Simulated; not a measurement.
Data sheet: MnCl₂ (DFT)

MnCl$_{2}$:
```yaml
crystal:
  lattice:
    - [1.83891, 1.06170, 5.86580]
    - [-1.83891, 1.06170, 5.86580]
    - [0.00000, -2.12339, 5.86580]
  atoms:
    - { symbol: Mn, position: [0.00000, 0.00000, 0.00000] }
    - { symbol: Cl, position: [0.74535, 0.74535, 0.74535] }
    - { symbol: Cl, position: [0.25465, 0.25465, 0.25465] }
```
The run is spin-polarised; directions of the spins, atom by atom: ↑ 0 0.

Space group R-3m (No. 166); conventional cell a = b = 3.678 Å, c = 17.597 Å, α = β = 90.00°, γ = 120.00°.

Method: r²SCAN+D4 in a plane-wave PAW code. Geometry: relaxed at this level of theory. Other levels are named where they apply.

Cell and energy:

- Volume per atom: 22.90 Å³
- Density: 3.04 g/cm³
- Formation energy from the elements (no fitted shifts): -1.56 eV/atom

Electronic structure:

- Band gap: 2.77 eV (indirect)
- Valence-band maximum: at T
- Conduction-band minimum: at F (3 equivalent valleys)
- Smallest direct gap on the standard path: 2.82 eV
- Electron effective mass: 0.73, 1.7, 4.0 mₑ (principal values)

Magnetism:

- Magnetic order = ferromagnetic
- Net moment = 1.67 μB per atom

Mechanics:

- Bulk modulus (Birch–Murnaghan fit) = 18.3 GPa
- Pressure derivative B′ = 12.0
- Elastic constants (relaxed ions, GPa) = C11 = 67.7, C12 = 21.4, C13 = 8.6, C14 = -1.4, C33 = 22.3, C44 = 5.3
- Mechanical stability = stable (all eigenvalues of C positive)
- Hill bulk and shear moduli = 22.3 and 11.9 GPa
- Young's modulus = 30.2 GPa
- Poisson's ratio = 0.27
- Debye temperature from the elastic constants = 231 K

Charges:

Bader charges: Mn +1.43, Cl -0.71 e

Measured values beside these (the calculation is for a static lattice, so differences also hold thermal and zero-point effects unless the basis says static lattice):

| quantity | measured | r²SCAN+D4 | basis and source |
|---|---|---|---|
| ΔH_f (eV/atom) | -1.66 | -1.56 | room temperature; 298 K; as given in CRC Handbook of Chemistry and Physics, Standard Thermodynamic Properties of Chemical Substances |

The workflow started from a Materials Project entry (that database holds measured and hypothetical structures alike); the Crystallography Open Database files this formula in space group No. 166, but the cells were not matched. Its standing as an ambient phase is unchecked. Symmetry was held in the r²SCAN+D4 relaxation; its stability against distortions is not shown here. Spin order of the final state: ferromagnetic, chosen from 4 collinear starts compared on coarse meshes (ties went to the first, and starts can fall back to one state), not a proven ground state. Other orbital occupations within this spin state were not tried. No Hubbard U is applied. The references are the lowest solids computed at this level, not always the standard phases (solids in place of the gases). The manganese reference at this level is a Cmcm phase, not α-Mn.

Potentials: the later of the program's two PAW sets.
